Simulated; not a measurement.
Harmonic frequencies (cm⁻¹) at PBE0-D4/def2-TZVP from the program: 102, 175, 238, 417, 448, 561, 589, 642, 708, 861, 1092, 1119, 1151, 1160, 1260, 1341, 1464, 1486, 1498, 1532, 3038, 3125, 3160, 3602.

(1) Which molecule is it?
A. `CNC(F)(F)F`
B. `C#CS(C)=O`
C. `CCCC#N`
D. `O=CCC1CO1`

Answers

(1) A.

Wall times of runs on species here: PBE0-D4/def2-TZVP vibrational analysis (4 runs), 2.1 to 2.9 min each. They ran on 2 to 4 threads of various Arm Neoverse and Intel Xeon processors (where recorded). Some shared hosts; development build.
